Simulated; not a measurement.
**A basis-limit estimate, worked out**

The pair of HCl (SMILES Cl, atoms 1–2) and CS2 (SMILES S=C=S, atoms 3–5), both closed shells, in one local arrangement (a lower one may exist), relaxed at PBE0-D4/def2-TZVP:

Cl1  (-0.394, 0.119, -2.500)
H2  (0.350, -0.050, -1.466)
S3  (-1.431, 0.268, 1.789)
C4  (0.012, -0.022, 1.326)
S5  (1.463, -0.314, 0.851)
(Å)

Both fragments are computed in the basis of the whole pair.

Program: an electronic-structure code. Basis: def2-TZVPPD and def2-QZVPPD. Cores are frozen in the correlated methods.

Energies in eV:

| quantity | pair | first fragment | second fragment |
| --- | --- | --- | --- |
| Hartree–Fock, triple zeta (X = 3) | -35185.88585 | -12519.95435 | -22665.97473 |
| Hartree–Fock, quadruple zeta (X = 4) | -35186.83774 | -12520.29029 | -22666.58924 |
| MP2 correlation, X = 3 | -19.23643 | -5.59133 | -13.51778 |
| MP2 correlation, X = 4 | -20.74161 | -6.09763 | -14.50649 |
| CCSD(T) correlation, X = 3 | -21.28883 | -6.37549 | -14.81361 |

Work out the interaction energy at the basis limit: extrapolate Hartree–Fock as E(X) = E∞ + A exp(−7.88 √X) and the MP2 correlation as E(X) = E∞ + B X^−2.97 (the exponents that Neese and Valeev fitted for def2-TZVPP and QZVPP, reused here for the diffuse sets), then add CCSD(T) − MP2 in triple zeta.

Each step is linear, so take the differences first (pair − first fragment − second fragment): Hartree–Fock 0.04323 (X = 3) and 0.04179 (X = 4); MP2 correlation -0.12732 and -0.13749; CCSD(T) correlation -0.09973.
Two points give E∞ = E(4) + w [E(4) − E(3)], with w = 1/(exp(7.88 (2 − √3)) − 1) = 0.1377 for Hartree–Fock and w = 1/((4/3)^2.97 − 1) = 0.7407 for the correlation.
Hartree–Fock: 0.04179 + 0.1377 × (-0.00144) = 0.0416 eV.
MP2 correlation: -0.13749 + 0.7407 × (-0.01017) = -0.1450 eV.
CCSD(T) − MP2: -0.09973 − (-0.12732) = 0.0276 eV.
Sum: 0.0416 + (-0.1450) + 0.0276 = -0.0758 eV, or -1.75 kcal/mol. Plain CCSD(T) in triple zeta gives -0.0565 eV, so the larger basis shifts the result by -0.0193 eV.

The T1 diagnostic stays at or below 0.021.

For scale, one of the runs: CCSD(T)/def2-TZVPPD, 207 basis functions, launched by `dft run in.yaml --threads 4 --pin off --events-out ev --progress --plain --max-ram 9574MiB`. Time: 40 s of wall clock on 4 CPU threads of an Arm Neoverse V2; the host was shared. Peak host memory: 2.5 GiB.
